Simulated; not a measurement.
Two structures of C$_{2}$H$_{4}$OS, singlet, reached by relaxing down either side of one saddle point (PBE0-D4/def2-TZVP). Energies are electronic, without zero-point energy. Program: an electronic-structure code. Basis: def2-TZVPP and def2-QZVPP. Cores are frozen in the correlated methods. Extrapolation: Hartree–Fock as exp(−7.88 √X), correlation as X^−2.97. First:

H1  (-0.730, -1.900, -1.667)
S2  (0.379, -1.237, -1.301)
C3  (-0.477, -0.184, -0.134)
C4  (0.452, 0.728, 0.615)
O5  (-1.661, -0.229, 0.036)
H6  (-0.105, 1.595, 0.967)
H7  (1.299, 1.039, 0.002)
H8  (0.843, 0.187, 1.481)
(Å)

Second:

H1  (-1.580, -1.351, -0.783)
S2  (0.775, -0.999, -1.652)
C3  (-0.051, -0.355, -0.407)
C4  (0.460, 0.659, 0.554)
O5  (-1.308, -0.692, -0.126)
H6  (-0.180, 1.546, 0.521)
H7  (1.485, 0.932, 0.322)
H8  (0.400, 0.260, 1.570)
(Å)

Q: Which bonds change from the first to the second?

A: C₂H₄OS ([CH3][C]([O])[SH]) → C₂H₄OS (CC(O)=S); bonds formed: H1–O5; bonds broken: H1–S2.

Q: Give the saddle point's structure and its height above each. (Judge from chemistry; the value comes from the calculation.)

A: The calculation gives: 130.4 kJ/mol above the first and 123.8 kJ/mol above the second (CCSD(T) at an estimated basis limit (MP2 extrapolated from triple and quadruple zeta, plus CCSD(T) − MP2 in triple zeta)).
```
8
angstrom
H -1.1137 -1.3660 -1.1931
S 0.5136 -1.4747 -1.2471
C -0.2233 -0.2983 -0.2688
C 0.4409 0.6998 0.6038
O -1.4793 -0.3770 -0.3658
H -0.2960 1.3755 1.0338
H 1.1833 1.2607 0.0339
H 0.9744 0.1801 1.4032
```

The T1 diagnostic stays at or below 0.020.

Labels in which every atom is bracketed show which atoms are joined, not bond orders.

For scale, one of the runs: CCSD(T)/def2-TZVPP, 191 basis functions, launched by `dft run in.yaml --threads 2 --pin off --events-out ev --progress --plain --max-ram 4352MiB`. Time: 35 s of wall clock on 2 CPU threads of an Intel Xeon Platinum 8488C; the host was shared. Peak host memory: 2.1 GiB.
